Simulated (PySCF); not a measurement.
Species: C4H4O2.
Cartesian coordinates in Å at the PBE0-D3(BJ)/def2-TZVP level; atoms count from 1:
```xyz
10
C4H4O2 angstrom
C      1.5908   -0.7589    0.2946
C      0.4595   -0.0992    0.1786
C     -0.8311   -0.1548   -0.5828
C     -1.1322    1.1033    0.2151
O     -1.9890    1.9027    0.3424
O      0.0871    1.0588    0.8722
H      2.3611   -0.4292    0.9785
H      1.7594   -1.6449   -0.3010
H     -0.7740   -0.0055   -1.6608
H     -1.4900   -0.9930   -0.3543
```

Linear response at PBE0/aug-cc-pVTZ (PySCF, frozen core in the response, non-relativistic). Isolated species at its PBE0-D3(BJ)/def2-TZVP geometry, gas phase.

Static isotropic polarisability: 54.19 au (8.03 Å³), principal values 37.1, 48.0, 77.5 au.

Q: What is the polarisability at 1064 nm and at the sodium D line?

A: 54.71 au at 1064 nm (+1.0 %), 55.95 au at 589.3 nm (+3.3 %). The rise at 589.3 nm is 3.40 times that at 1064 nm; a pure ω² law gives 3.26. The lowest singlet lies at 207 nm, shorter than both wavelengths.

Q: What is the isotropic C6 coefficient between two such molecules, C6 = (3/π)∫α(iω)² dω?

A: 1226 au (Eh·bohr⁶) by a ten-point quadrature over imaginary frequencies, which is 732 eV·Å⁶ or 70.7 J·nm⁶/mol.

Q: Which effective excitation energy ω̄ makes London's formula C6 = (3/4)α²ω̄ exact here?

A: ω̄ = 4·C6/(3α²) = 0.556 Eh = 15.1 eV. A one-pole form α(ω) = α/(1 − ω²/ω̄²) fitted to the 1064 nm value gives 12.0 eV.

Q: How many electrons N does the Slater–Kirkwood formula C6 = (3/4)·√N·α^(3/2) need to give this C6?

A: N = (4·C6/3)²/α³ = 16.8; the species has 44 electrons in all.

Q: What three-body coefficient follows from the one-pole estimate C9 = (3/4)·α·C6?

A: 49800 au. This is an estimate from the two numbers above, not a computed integral.

Q: How anisotropic is the static polarisability, by Δα² = ½[(α1 − α2)² + (α2 − α3)² + (α3 − α1)²]?

A: Δα = 36.3 au, or 0.67 of the isotropic value.

Q: What molar refraction at the D line follows from R = (4π/3)·N_A·α′, with α′ the polarisability volume?

A: α′ = 8.29 Å³ gives R = 20.92 cm³/mol, for isolated, non-vibrating species.

The TDDFT PBE0/aug-cc-pVTZ run behind this (10 atoms in its input) took 59 s (wall time) on one thread of Arm Neoverse V1, with a peak memory of 1.1 GiB. The host was shared, so the time is rough.
